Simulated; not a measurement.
`B1N[SiH2]1`. The species carries charge 0 and has multiplicity 1.

```xyz
7

B    -1.124    0.156   -0.163
N     0.083    0.389   -0.785
Si    0.494   -0.399    0.729
H    -2.269    0.354   -0.405
H     0.408    0.801   -1.647
H     1.276    0.433    1.680
H     1.133   -1.733    0.591
```

Task: What are the harmonic wavenumbers in cm⁻¹ at PBE0-D4/def2-TZVP (finite differences of forces, unscaled)? (Best estimate.)

Result: Computed: 457, 618, 619, 666, 668, 767, 840, 878, 974, 1058, 1360, 2217, 2225, 2701, 3595.

Task: Is this a minimum?

Result: Yes, all 15 modes are real.

Task: Give the ideal-gas thermochemistry at 298.15 K and 1 bar (rigid rotor, harmonic oscillator; point group Cs, symmetry number 1).

Result: Zero-point energy 117.5 kJ/mol; H(298) − E = 130.3 kJ/mol; entropy 266.7 J/(mol·K), of which translation 159.3, rotation 94.5, vibration 12.9; G(298) − E = 50.8 kJ/mol.

Wall-clock times of runs on this molecule (7 atoms): PBE0-D4/def2-TZVP relaxation, 14 s; PBE0-D4/def2-TZVP vibrational analysis, 46 s. They ran on 2 threads of Arm Neoverse V1. The hosts were shared with other jobs. The program was a development build.
